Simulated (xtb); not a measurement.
Species: C$_{4}$H$_{6}$, SMILES `C1[C@H]2C[C@@H]12` (charge 0, multiplicity 1).

Q: Give a relaxed geometry from GFN2-xTB (xtb 6.7.1).

A: the end point of this relaxation (outside a Z-matrix the atoms follow the SMILES, hydrogens last).
Cartesian coordinates (Å) in one orientation:
```xyz
10

C      0.796    -1.467     1.824
C      0.380    -1.607     0.394
C     -0.230    -0.247     0.272
C      1.151    -0.417     0.820
H      1.590    -2.110     2.186
H      0.042    -1.246     2.571
H      0.532    -2.388    -0.320
H     -0.332     0.174    -0.721
H     -1.032     0.030     0.947
H      2.087     0.015     0.541
```
